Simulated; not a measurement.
A calculation on zinc-blende AlN (metastable phase) returned lattice constant a 4.369 Å, bulk modulus 201 GPa, cohesive energy 6.01 eV/atom.

### Question
Which level of theory produced these numbers?
(A) PBE-D4
(B) LDA
(C) PBE
(D) PBEsol-D3(BJ)

### Answer
A, PBE-D4

The others give: LDA 4.342 Å, 210 GPa, 6.60 eV/atom; PBEsol-D3(BJ) 4.352 Å, 207 GPa, 6.30 eV/atom; PBE 4.403 Å, 193 GPa, 5.71 eV/atom.

Unless a cell is named, each level is at its own relaxed cell (LDA 10.24, PBE 10.67, PBE-D4 10.43, PBEsol-D3(BJ) 10.31 Å³/atom).

The program's density-functional and Hartree–Fock values are scalar-relativistic unless marked +SOC, with PAW data made under PBE.
